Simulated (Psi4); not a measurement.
# CH4O (SMILES CO): MP2/aug-cc-pVDZ (density fitting, density fitting for correlation, sweep point 1)

Aim: the vertical ionisation energy of CH4O at MP2/aug-cc-pVDZ (density fitting, density fitting for correlation, sweep point 1), from 2 runs. 

The calculation is run with Psi4 1.11.

### 1 The molecule

The species is CH4O (6 atoms), meant as a singlet with charge 0. As SMILES, `CO`. Geometry: relaxed at PBE0-D4/def2-TZVP.

Bond lengths: C1–O2 1.409 Å, C1–H3 1.090 Å, C1–H4 1.097 Å, C1–H5 1.097 Å, O2–H6 0.959 Å. Angles: C1–O2–H6 108.5°, O2–C1–H3 107.0°, O2–C1–H4 112.4°, O2–C1–H5 112.4°, H3–C1–H4 108.1°, H3–C1–H5 108.1°, H4–C1–H5 108.6°.

### 2 A single-point energy at MP2/aug-cc-pVDZ (density fitting, density fitting for correlation, sweep point 1)

File ch4o.in:

```
memory 1600 mb

molecule m {
  C     -0.16705179    -0.39192920    -0.52099749
  O     -0.31180481     0.59809832     1.94660688
  H     -1.63404618    -1.83001078    -0.68200216
  H      1.66069132    -1.29181678    -0.90555676
  H     -0.51532831     1.04766416    -1.97174024
  H      0.96772875     1.86799427     2.13368977
  units au
  symmetry c1
}

set globals {
  basis aug-cc-pVDZ
  puream true
  scf_type df
  num_frozen_docc 2
}

e_tot = energy('mp2')
print_variables()
```

On the command line:

```
$ psi4 -n 1 ch4o.in ch4o.out
```

ch4o.out (excerpt; [...] marks lines left out):

```text
[...]
  Running in c1 symmetry.
[...]
  Nuclear repulsion =   40.458002640286594
[...]
  Multiplicity = 1
[...]
  Nalpha       = 9
  Nbeta        = 9
[...]
    Number of basis functions: 82
[...]
   @DF-RHF iter   1:  -114.97598270532498   -5.97728e-01   5.01185e-03 ADIIS/DIIS
[...]
   @DF-RHF iter  11:  -115.06165565862548   -1.42109e-12   2.74974e-09 DIIS
[...]
    Orbital Energies [Eh]
    ---------------------
    Doubly Occupied:
       1A    -20.568973     2A    -11.279410     3A     -1.365765
       4A     -0.926327     5A     -0.694812     6A     -0.620441
       7A     -0.596672     8A     -0.502106     9A     -0.449333
[...]
  @DF-RHF Final Energy:  -115.06165565862548
   => Energetics <=
    Nuclear Repulsion Energy =             40.4580026402865940
    One-Electron Energy =                -237.0316365697466949
    Two-Electron Energy =                  81.5119782708346179
    Total Energy =                       -115.0616556586254831
[...]
 Multipole Moments:
 ------------------------------------------------------------------------------------
     Multipole            Electronic (a.u.)      Nuclear  (a.u.)        Total (a.u.)
 ------------------------------------------------------------------------------------
 L = 1.  Multiply by 2.5417464519 to convert [e a0] to [Debye]
 Dipole X            :         -0.1852208            0.6406786            0.4554578
 Dipole Y            :          0.5882578           -0.3895885            0.1986693
 Dipole Z            :          1.6676524           -2.1569239           -0.4892715
 Magnitude           :                                                    0.6973506
[...]
```

Run time: 1.9 s. Hardware: 1 thread of Intel Xeon Platinum 8488C (Sapphire Rapids), shared host; peak memory 0.21 GiB.

### 3 The doublet cation, same level

File job.inp:

```
memory 1.6 GB

molecule {
  1 2
  C     -0.16705179    -0.39192920    -0.52099749
  O     -0.31180481     0.59809832     1.94660688
  H     -1.63404618    -1.83001078    -0.68200216
  H      1.66069132    -1.29181678    -0.90555676
  H     -0.51532831     1.04766416    -1.97174024
  H      0.96772875     1.86799427     2.13368977
  units au
  symmetry c1
}

set {
  reference       uhf
  puream          true
  scf_type        df
  num_frozen_docc 2
  maxiter         150
}

E, wfn = energy('mp2/aug-cc-pVDZ', return_wfn=True)
print_variables()
```

On the command line:

```
$ psi4 job.inp job.out -n 1
```

job.out (excerpt; [...] marks lines left out):

```text
[...]
  Running in c1 symmetry.
[...]
  Nuclear repulsion =   40.458002640286594
[...]
  Multiplicity = 2
[...]
  Nalpha       = 9
  Nbeta        = 8
[...]
    Number of basis functions: 82
[...]
   @DF-UHF iter   1:  -114.61479526456951   -2.36540e-01   3.32979e-03 ADIIS/DIIS
[...]
   @DF-UHF iter  15:  -114.70415221813846   -7.33280e-12   5.13025e-09 DIIS
[...]
   @S^2 Observed:                7.617890598E-01
[...]
    Orbital Energies [Eh]
    ---------------------
    Alpha Occupied:
       1A    -21.068682     2A    -11.565802     3A     -1.848564
       4A     -1.264815     5A     -1.096803     6A     -1.087307
       7A     -0.989481     8A     -0.829432     9A     -0.819438
    Alpha Virtual:
      10A     -0.139915    11A     -0.094744    12A     -0.078220
      13A     -0.072086    14A     -0.045148    15A     -0.029222
      16A     -0.009598    17A      0.005939    18A      0.020776
      19A      0.024800    20A      0.031381    21A      0.066375
      22A      0.069653    23A      0.089083    24A      0.112176
      25A      0.165918    26A      0.174071    27A      0.200888
[...]
  @DF-UHF Final Energy:  -114.70415221813846
   => Energetics <=
    Nuclear Repulsion Energy =             40.4580026402865940
    One-Electron Energy =                -230.5352189631594229
    Two-Electron Energy =                  75.3730641047343681
    Total Energy =                       -114.7041522181384607
  UHF NO Occupations:
  HONO-2 :    7  A 1.9978818
  HONO-1 :    8  A 1.9978272
[...]
 Multipole Moments:
 ------------------------------------------------------------------------------------
     Multipole            Electronic (a.u.)      Nuclear  (a.u.)        Total (a.u.)
 ------------------------------------------------------------------------------------
 L = 1.  Multiply by 2.5417464519 to convert [e a0] to [Debye]
 Dipole X            :         -0.0689672            0.6406786            0.5717114
 Dipole Y            :          0.8117629           -0.3895885            0.4221744
 Dipole Z            :          1.9209324           -2.1569239           -0.2359915
 Magnitude           :                                                    0.7488505
[...]
```

It took 1.8 s on 1 thread of Intel Xeon Platinum 8488C (Sapphire Rapids), shared host; peak memory 0.21 GiB.

### 4 Results

Level: MP2/aug-cc-pVDZ (density fitting, density fitting for correlation, sweep point 1), 2 core orbitals frozen.

| quantity | value |
| --- | --- |
| singlet CH4O: total energy | -115.42129 Eh |
| singlet CH4O: HOMO energy (Hartree–Fock orbitals) | -12.23 eV |
| singlet CH4O: LUMO energy (Hartree–Fock orbitals) | 0.94 eV |
| singlet CH4O: HOMO–LUMO gap (Hartree–Fock orbitals) | 13.17 eV |
| singlet CH4O: correlation energy (2 core orbitals frozen) | -359.6 mEh |
| doublet cation: total energy | -115.00729 Eh |
| doublet cation: HOMO energy (Hartree–Fock orbitals) (highest over α and β) | -22.03 eV |
| doublet cation: LUMO energy (Hartree–Fock orbitals) (lowest over α and β) | -7.41 eV |
| doublet cation: correlation energy (2 core orbitals frozen) | -303.1 mEh |
| doublet cation: ⟨S²⟩ of the reference determinant | 0.762 |
| vertical ionisation energy (to the doublet cation) | 11.266 eV |

In words: The vertical ionisation energy comes to 11.27 eV (1087 kJ/mol).
